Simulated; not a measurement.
# C2H5NO3: the cost of one run

Computed with an electronic-structure code (the levels named in each step, unless a step's input says otherwise).

## (1) The starting structure

Bond lengths: N1–C2 1.336 Å, C2–O3 1.215 Å, O4–C5 1.201 Å, C5–O6 1.304 Å, N1–H7 1.009 Å, N1–H8 1.004 Å, C2–H9 1.099 Å, C5–H10 1.104 Å, O6–H11 1.005 Å. Angles: N1–C2–O3 123.9°, N1–C2–H9 113.9°, O3–C2–H9 122.2°, C2–N1–H7 119.2°, C2–N1–H8 122.0°, H7–N1–H8 118.9°, O4–C5–O6 126.7°, O4–C5–H10 122.8°, O6–C5–H10 110.5°, C5–O6–H11 111.8°.

Structure file:

```xyz
11

N     2.4838   -1.1353    0.7175
C     1.2961   -0.6012    0.4196
O     0.6662    0.1122    1.1751
O    -1.0264   -0.0943   -1.5945
C    -1.7873    0.6235   -1.0046
O    -1.6521    1.0715    0.2122
H     2.8970   -0.9438    1.6177
H     2.9823   -1.7185    0.0696
H     0.9288   -0.8630   -0.5829
H    -2.7246    0.9982   -1.4523
H    -0.8027    0.7447    0.6378
```

## (2) A rough first relaxation, PBE-D4/def2-SVP

This run stands in another session on the same molecule. It ended at:

```xyz
11

N     2.4551   -1.1307    0.7128
C     1.2673   -0.5589    0.4236
O     0.6467    0.1614    1.2178
O    -0.9842   -0.1348   -1.6108
C    -1.7538    0.5938   -1.0006
O    -1.6081    1.0557    0.2297
H     2.8831   -0.9752    1.6284
H     2.9353   -1.7178    0.0320
H     0.8604   -0.7744   -0.5982
H    -2.7153    0.9653   -1.4465
H    -0.7255    0.7096    0.6268
```

## (3) Relaxation, HF/STO-3G

File input.yaml:

```yaml
crystal:
  periodic: [false, false, false]
  atoms:
    - { symbol: "N", position_ang: [2.4550636, -1.13071553, 0.7128415] }
    - { symbol: C, position_ang: [1.2673239, -0.55891514, 0.42362059] }
    - { symbol: O, position_ang: [0.64671647, 0.16139778, 1.21783316] }
    - { symbol: O, position_ang: [-0.98415372, -0.13478372, -1.61079134] }
    - { symbol: C, position_ang: [-1.7538116, 0.59377492, -1.00060055] }
    - { symbol: O, position_ang: [-1.60809001, 1.055734, 0.22966216] }
    - { symbol: H, position_ang: [2.88307174, -0.97521778, 1.62837274] }
    - { symbol: H, position_ang: [2.935289, -1.71777847, 0.03203182] }
    - { symbol: H, position_ang: [0.86042252, -0.77438462, -0.59815455] }
    - { symbol: H, position_ang: [-2.71531892, 0.96534824, -1.44652625] }
    - { symbol: H, position_ang: [-0.72553298, 0.70957031, 0.62681073] }
basis:
  gaussian: { orbitals: STO-3G }
hamiltonian:
  xc: hf
relax:
  f_tol: 0.002
  max_steps: 150
```

Command:

```console
$ dft run input.yaml --threads 4 --pin off --max-ram 10240MiB --backend cpu --events-out ev --progress --plain --runs-dir out
```

Q: Estimate wall time and peak memory on 4 threads of Oxide Virtual Turin-like (Zen 5), shared host.

About 16 s, with a peak of 0.12 GiB.
